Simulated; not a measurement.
Start from `CC(N)(F)S` and change one atom or group to get `C=NC(C)(N)F`.

PBE0-D4/def2-TZVP geometries, multiplicity 1. Each molecule was computed in one conformer, which needn't be the lowest.

```
                                        property  `CC(N)(F)S`
           HOMO energy (ωB97M-V/def2-TZVPP) / eV        -9.44
              LUMO energy (PBE0/def2-TZVPP) / eV         0.34
             LUMO energy (B3LYP/def2-TZVPP) / eV         0.04
         HOMO–LUMO gap (ωB97M-V/def2-TZVPP) / eV        11.55
size of the dipole moment (B3LYP/def2-TZVPP) / D         1.43
           HOMO–LUMO gap (B3LYP/def2-TZVPP) / eV         6.98
```

Question: What does the change do to each property? (Estimate.)

Answer: Computed: 
```json
{"property": "HOMO energy (ωB97M-V/def2-TZVPP) / eV", "`C=NC(C)(N)F`": "-10.08", "shift": "-0.64"}
{"property": "LUMO energy (PBE0/def2-TZVPP) / eV", "`C=NC(C)(N)F`": "-0.56", "shift": "-0.90"}
{"property": "LUMO energy (B3LYP/def2-TZVPP) / eV", "`C=NC(C)(N)F`": "-0.84", "shift": "-0.88"}
{"property": "HOMO–LUMO gap (ωB97M-V/def2-TZVPP) / eV", "`C=NC(C)(N)F`": "11.72", "shift": "0.17"}
{"property": "size of the dipole moment (B3LYP/def2-TZVPP) / D", "`C=NC(C)(N)F`": "1.39", "shift": "-0.04"}
{"property": "HOMO–LUMO gap (B3LYP/def2-TZVPP) / eV", "`C=NC(C)(N)F`": "6.60", "shift": "-0.38"}
```

With PBE0 the HOMO falls by 0.50 eV and the LUMO falls by 0.90 eV, so the gap narrows by about 0.40 eV. PBE moves the HOMO by -0.32 eV and ωB97M-V by -0.64 eV. Dipoles are sizes alone; their direction can turn.

Positive LUMOs are unbound, so they and the gaps depend on the basis.

B3LYP here is the variant with VWN-RPA as its local correlation; programs differ in this.

Wall-clock times of runs on species here (11 to 13 atoms): PBE0-D4/def2-TZVPP single point (2 runs), 2.8 to 3.8 s each; B97M-V/def2-TZVPP single point, 6.5 s; wB97M-V/def2-TZVPP single point (2 runs), 8 to 14 s each; PBE0-D4/def2-TZVP relaxation (2 runs), 20 to 66 s each; PBE0-D4/def2-TZVP vibrational analysis, 1.9 min. They ran on 4 threads of AMD EPYC 7B13 or Arm Neoverse V1. The hosts were shared, so the times are rough. The program was a development build.
